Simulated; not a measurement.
**Nudged elastic band run: AlH5O**

input.yaml

```yaml
crystal:
  periodic: [false, false, false]
  atoms:
    - { symbol: O, position_ang: [-0.149466, -1.134825, -0.099735] }
    - { symbol: Al, position_ang: [0.139963, 0.867559, -0.138113] }
    - { symbol: H, position_ang: [-0.988091, -1.428818, 0.259551] }
    - { symbol: H, position_ang: [0.546574, -1.664297, 0.292643] }
    - { symbol: H, position_ang: [0.320753, 1.176008, -1.680541] }
    - { symbol: H, position_ang: [-1.250535, 1.240437, 0.542225] }
    - { symbol: H, position_ang: [1.442102, 0.875936, 0.77827] }
basis:
  gaussian: { orbitals: def2-SVP }
hamiltonian:
  xc: { name: BHLYP }
neb:
  order_check: false
  images: 5
  f_tol: 0.05
  max_iterations: 60
  initial_path: idpp
  final_atoms:
    - { symbol: O, position_ang: [0.02258458, -1.14205212, 0.09741621] }
    - { symbol: Al, position_ang: [0.19257906, 0.86837705, -0.04016901] }
    - { symbol: H, position_ang: [-0.22505915, -1.58684489, -0.71470588] }
    - { symbol: H, position_ang: [-0.5058774, -1.50384975, 0.81038195] }
    - { symbol: H, position_ang: [0.03186144, 0.9113311, -1.62348058] }
    - { symbol: H, position_ang: [-1.07788418, 1.24150006, 0.84419042] }
    - { symbol: H, position_ang: [1.62309565, 1.14353855, 0.58066689] }
```

Command:

```bash
$ dft run input.yaml --threads 1 --pin off --max-ram 2048MiB --backend cpu --events-out ev --progress --plain --runs-dir out
```

Output, in part (warnings, iteration lines, the closing report on the highest movable image, with atoms numbered from 0):

```
NEB end point (image 0): max|allowed force component| = 6.467e-3 eV/Å (the criterion of neb.relax_end_points is 1.000e-2)
NEB end point (image 6): max|allowed force component| = 1.356e-3 eV/Å (the criterion of neb.relax_end_points is 1.000e-2)
NEB iter   1: max|band force component| = 1.478e-1 eV/Å  barrier→ = 0.0131 eV  barrier← = 0.0128 eV  CI = image 3  Δτ_max = 0.0598 Å  (147 SCF iters)
NEB iter   2: max|band force component| = 7.245e-2 eV/Å  barrier→ = 0.0064 eV  barrier← = 0.0062 eV  CI = image 3  Δτ_max = 0.0324 Å  (109 SCF iters)
NEB iter   3: max|band force component| = 5.407e-2 eV/Å  barrier→ = 0.0052 eV  barrier← = 0.0049 eV  CI = image 3  Δτ_max = 0.0395 Å  (108 SCF iters)
NEB iter   4: max|band force component| = 2.593e-2 eV/Å  barrier→ = 0.0044 eV  barrier← = 0.0042 eV  CI = image 3  Δτ_max = 0.0000 Å  (216 SCF iters)
Total energy: -8720.58043130 eV, -320.4754198287 hartree
Atom 0 at    -0.032923    -1.130378    -0.096499 Å, force     0.001437     0.003705     0.000320 eV/Å
Atom 1 at     0.169978     0.876951    -0.054357 Å, force     0.002174     0.000086     0.000175 eV/Å
Atom 2 at    -0.827807    -1.512131    -0.471809 Å, force    -0.003303    -0.004544     0.002856 eV/Å
Atom 3 at     0.191838    -1.621269     0.695397 Å, force    -0.000457     0.002045     0.000046 eV/Å
Atom 4 at     0.090276     1.152056    -1.614417 Å, force    -0.000701     0.004765    -0.001874 eV/Å
Atom 5 at    -1.107045     1.265736     0.814231 Å, force     0.001231    -0.004285    -0.002892 eV/Å
Atom 6 at     1.576985     0.901036     0.681753 Å, force    -0.000381    -0.001772     0.001369 eV/Å
Dipole moment:    -0.272597    -1.036802     0.123959 e Å
```

It converged. The top lies less than 8 meV above the higher end, about what the thresholds resolve: that end is a shoulder or a very shallow well. A vibrational analysis at the climbing image gives one clearly imaginary mode, 79i cm⁻¹: a first-order saddle point.

Final band (atoms are numbered from 1 in the order of the input):

| image | path coordinate (Å) | energy (kJ/mol) | dihedral H3–O1–Al2–H5 (°) |
| --- | --- | --- | --- |
| 0 | 0.00 | 0.0 | -119 |
| 1 | 0.35 | 0.0 | -100 |
| 2 | 0.70 | 0.2 | -80 |
| 3 | 1.05 | 0.4 | -60 |
| 4 | 1.39 | 0.4 | -42 |
| 5 | 1.74 | 0.2 | -25 |
| 6 | 2.08 | 0.0 | -8 |

Time of the run: 80 s on 1 thread of Intel(R) Xeon(R) Processor @ 2.50GHz (Skylake/Cascade Lake), on a shared host, peak memory 0.11 GiB.
